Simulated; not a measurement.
Input (SVWN5/def2-TZVPD):

Input:
```yaml
crystal:
  periodic: [false, false, false]
  atoms:
    - {symbol: Si, position_ang: [-0.04116040, 0.00557533, -0.09268216]}
    - {symbol: H, position_ang: [0.36192716, 1.44513905, 0.31573958]}
    - {symbol: H, position_ang: [-1.19203177, 0.18280433, 0.92992068]}
    - {symbol: H, position_ang: [1.48015456, -0.22183166, -0.28114553]}
    - {symbol: H, position_ang: [-0.07380436, -1.48416638, 0.33303557]}
basis:
  gaussian:
    orbitals: def2-TZVPD
hamiltonian:
  xc: {name: SVWN5}
magnetization: {spin_polarized: true, initial_magnetization: 2}
output: {forces: true}
```

Output:

```
WARN dft: RAYON_NUM_THREADS=1 ignored (pool sized by the plan → 1); use --threads N
Functional definition: SVWN5
integrals: 0.01 GiB planned
479 factors; their error is unknown
mean field: 0.17 GiB planned
mean field evaluation 1: about -7904.6705 eV, gradient 1.0e1 eV
mean field evaluation 2: about -7905.0874 eV, gradient 8.1e0 eV
mean field evaluation 4: about -7905.5663 eV, gradient 1.6e-1 eV
mean field evaluation 8: about -7905.5601 eV, gradient 7.8e-2 eV
mean field -7905.56019181 eV, -290.5239784680 hartree, gradient 4.0e-5 eV, S^2 2.001735; 0 other end points of the search recorded, 0 dependent functions left out
the calculation of the forces begins
reference -7905.56022473 eV, -290.5239796776 hartree; 10, 8 occupied and 69, 71 virtual orbitals, 479 factors
Total energy: -7905.56022473 eV, -290.5239796776 hartree
Atom 0 at    -0.041160     0.005575    -0.092682 Å, force     0.031435    -0.004258     0.070783 eV/Å
Atom 1 at     0.361927     1.445139     0.315740 Å, force     0.008369     0.110156    -0.018340 eV/Å
Atom 2 at    -1.192032     0.182804     0.929921 Å, force    -0.107375     0.016134     0.027406 eV/Å
Atom 3 at     1.480155    -0.221832    -0.281146 Å, force     0.091657    -0.014005    -0.062797 eV/Å
Atom 4 at    -0.073804    -1.484166     0.333036 Å, force    -0.024086    -0.108027    -0.017052 eV/Å
Dipole moment:     0.003778    -0.000512     0.008506 e Å
```
